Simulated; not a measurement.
Isolated molecules relaxed with PBE0-D4/def2-TZVP; ΔE leaves out vibrations. CBS: MP2 limit from def2 TZ/QZ plus the TZ coupled-cluster correction, frozen cores. This one scheme is used for every species. DFT in def2-TZVPP. One conformer a species, not always the lowest.

Consider the formal exchange of groups at a C–B bond: `CBO` + `FC1=CCC1` → `CC1=C(F)CC1` + `BO`.

`CBO`:

```xyz
8

C     0.520    0.314   -0.802
B    -0.089   -0.221    0.529
O    -1.435   -0.215    0.696
H    -0.231    0.662   -1.513
H     1.124   -0.465   -1.281
H     1.217    1.134   -0.596
H     0.604   -0.644    1.421
H    -1.711   -0.564    1.546
```

`FC1=CCC1`:

```xyz
10

F     0.670    0.474   -2.245
C     0.226    0.145   -1.042
C    -0.723   -0.678   -0.613
C    -0.417   -0.326    0.829
C     0.691    0.632    0.287
H    -1.437   -1.339   -1.083
H    -1.217    0.184    1.370
H    -0.033   -1.146    1.441
H     1.713    0.362    0.565
H     0.526    1.692    0.492
```

`CC1=C(F)CC1`:

```xyz
13

C     1.411   -0.549    1.164
C     0.301   -0.212    0.250
C    -0.595   -0.875   -0.475
F    -0.834   -2.171   -0.653
C    -1.298    0.295   -1.068
C    -0.264    1.111   -0.231
H     2.360   -0.144    0.798
H     1.520   -1.630    1.270
H     1.246   -0.123    2.159
H    -2.341    0.431   -0.772
H    -1.210    0.412   -2.151
H     0.416    1.718   -0.835
H    -0.713    1.737    0.544
```

`BO`:

Cartesian coordinates in Å:
```
B -0.212 -0.104 -0.348
O 0.328 -0.297 0.871
H -0.793 -1.030 -0.834
H -0.104 0.956 -0.905
H 0.782 0.476 1.216
```

```
         level  ΔE (kJ/mol)
   LDA (SPW92)         36.1
        B2PLYP         33.4
   HF/def2-SVP         29.3
MP2/def2-QZVPP         31.2
```

Task: What does CCSD(T)/CBS give? (An estimate is asked.)

Result: The calculation gave: +33.5 kJ/mol. The listed levels differ from it by 2.6, -0.1, -4.2, -2.3 kJ/mol.

Largest T1 diagnostic among the species: 0.014.

The D4 term adds −3.6 kJ/mol with B3LYP and −2.2 kJ/mol with PBE0; it sums over pairs of atoms, weighted by their polarisabilities, and B3LYP, whose exchange is more repulsive, gets the larger term. Leaving LDA and LC-ωPBE aside and taking each functional with its dispersion term where it has one, the values, not all of them listed here, spread over 8.9 kJ/mol, from revPBE-D4 to B97M-V. At CCSD(T), def2-SVP lies −7.3 kJ/mol from the extrapolated value and def2-TZVPP −1.4 kJ/mol.

B3LYP here is the variant with VWN-RPA as its local correlation; programs differ in this.

CCSD(T)/CBS has its own doubt, a few kJ/mol and more with outer-core shells, so smaller differences from it don't rank the levels.

Wall times of runs on species here (5 to 13 atoms): revPBE-D4/def2-TZVPP single point (4 runs), 0.55 to 4.9 s each on 2 to 4 threads; PBE-D4/def2-TZVPP single point (4 runs), 0.75 to 6.5 s each on 2 to 4 threads; CCSD(T)/def2-SVP single point (4 runs), 0.3 to 11 s each on 2 to 4 threads; PBE0-D4/def2-TZVP relaxation (4 runs), 3.9 to 76 s each on 2 to 4 threads; CCSD(T)/def2-QZVPP single point, 37 s on 2 threads; CCSD(T)/def2-TZVPP single point (4 runs), 2.5 s to 5.1 min each on 2 to 4 threads. The processor was Arm Neoverse V1 (where recorded). Some hosts were shared, and the program was a development build.
